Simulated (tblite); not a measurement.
Input of a run (GFN2-xTB geometry optimisation, gas phase (tblite 0.8.0)), started from a force field or distance geometry:
```
{"job": {"kind": "relax", "xc": "GFN2-xTB", "basis": "xTB"}, "charge": 0, "multiplicity": 2}
C     -2.083300     0.112800    -0.122500
C     -0.734400    -0.328100    -0.684000
N      0.166100    -0.351400     0.481900
C      1.451200    -0.982500     0.199100
C      2.088000     0.355000     0.299500
C      0.772200     0.961500     0.720800
H     -2.436000    -0.732200     0.540700
H     -2.807900     0.311700    -0.930500
H     -1.893700     0.963500     0.540100
H     -0.420100     0.443800    -1.416400
H     -0.852400    -1.303300    -1.166700
H      1.631800    -1.701700     1.027500
H      1.472100    -1.448100    -0.810500
H      2.459000     0.746400    -0.677100
H      0.407700     1.803100     0.142600
H      0.772100     1.158400     1.844100
```

Output (eV, eV/Å):
```
step      E/eV     max force
  0    -506.10803    2.350
  1    -506.30451    0.671
  2    -506.35440    0.518
  3    -506.40068    0.455
  4    -506.42348    0.418
  5    -506.44932    0.346
  6    -506.46292    0.240
  7    -506.47289    0.212
  8    -506.48058    0.209
  9    -506.48827    0.191
 10    -506.49516    0.192
 11    -506.50114    0.164
 12    -506.50635    0.217
 13    -506.51113    0.235
 14    -506.51480    0.157
 15    -506.51676    0.078
 16    -506.51777    0.076
 17    -506.51862    0.091
 18    -506.51955    0.076
 19    -506.52053    0.082
 20    -506.52158    0.098
 21    -506.52291    0.108
 22    -506.52476    0.129
 23    -506.52705    0.126
 24    -506.52940    0.130
 25    -506.53176    0.156
 26    -506.53460    0.164
 27    -506.53815    0.168
 28    -506.54171    0.164
 29    -506.54448    0.103
 30    -506.54654    0.113
 31    -506.54860    0.114
 32    -506.55095    0.112
 33    -506.55266    0.264
 34    -506.55458    0.235
 35    -506.55751    0.153
 36    -506.56260    0.122
 37    -506.56996    0.165
 38    -506.57677    0.254
 39    -506.58282    0.213
 40    -506.59085    0.211
 41    -506.60054    0.214
 42    -506.61044    0.231
 43    -506.62006    0.246
 44    -506.61996    0.327
 45    -506.63038    0.216
 46    -506.63355    0.189
 47    -506.63704    0.184
 48    -506.63999    0.124
 49    -506.64188    0.126
 50    -506.64426    0.098
 51    -506.64642    0.105
 52    -506.64866    0.142
 53    -506.65094    0.204
 54    -506.65356    0.170
 55    -506.65579    0.190
 56    -506.65784    0.099
 57    -506.65938    0.129
 58    -506.66126    0.107
 59    -506.66308    0.160
 60    -506.66539    0.117
 61    -506.66665    0.345
 62    -506.67073    0.175
 63    -506.67545    0.180
 64    -506.68395    0.243
 65    -506.68855    0.334
 66    -506.68623    0.764
 67    -506.69986    0.200
 68    -506.70303    0.186
 69    -506.70961    0.231
 70    -506.71222    0.154
 71    -506.71670    0.116
 72    -506.71857    0.094
 73    -506.71952    0.076
 74    -506.72021    0.052
 75    -506.72085    0.046
 76    -506.72113    0.031
 77    -506.72125    0.031
 78    -506.72132    0.026
 79    -506.72138    0.021
 80    -506.72144    0.020
 81    -506.72151    0.020
 82    -506.72159    0.020
 83    -506.72167    0.024
 84    -506.72175    0.025
 85    -506.72186    0.023
 86    -506.72200    0.028
 87    -506.72217    0.031
 88    -506.72236    0.042
 89    -506.72255    0.045
 90    -506.72276    0.050
 91    -506.72303    0.056
 92    -506.72336    0.053
 93    -506.72366    0.034
 94    -506.72384    0.027
 95    -506.72392    0.019
 96    -506.72398    0.015
 97    -506.72404    0.017
 98    -506.72408    0.013
 99    -506.72410    0.007
```

Question: Summarise the run.

Answer: The energy falls by 14.2 kcal/mol over 99 L-BFGS steps, the largest force on an atom goes from 2.35 to 0.007 eV/Å, and the atoms move by 0.549 Å rms after alignment. Among the bonds, C1–H7 and C6–H16 change most and about equally (-0.044 Å). Bonds longer at the end by more than 0.005 Å: 2 of 16; shorter: 9. Among the angles that change most is C6–C5–H14, from 113.2° to 127.3°. Among the dihedrals that turn most is H12–C4–C5–H14, from 142° to 18°. The energy rose by more than 1e-5 eV at steps 44 and 66. The first step brought 32 % of the lowering.

Question: What are the final bond lengths?

Answer: C1–C2 1.524 Å, C2–N3 1.443 Å, N3–C4 1.467 Å, C4–C5 1.489 Å, C5–C6 1.489 Å, N3–C6 1.468 Å, C1–H7 1.087 Å, C1–H8 1.087 Å, C1–H9 1.088 Å, C2–H10 1.106 Å, C2–H11 1.094 Å, C4–H12 1.097 Å, C4–H13 1.099 Å, C5–H14 1.074 Å, C6–H15 1.099 Å, C6–H16 1.097 Å. Numbering counts from 1 in the input's order; the species is `CCN1C[CH]C1` [radical].

Time: 1.4 s of wall time. Hardware: Intel Xeon at 2.50 GHz, one thread, shared host with 64 logical CPUs at a one-minute load of 59.

Its GFN2-xTB frequencies are all real (lowest 102 cm⁻¹).

One conformer stands for the species.

All values are computed, not measured.
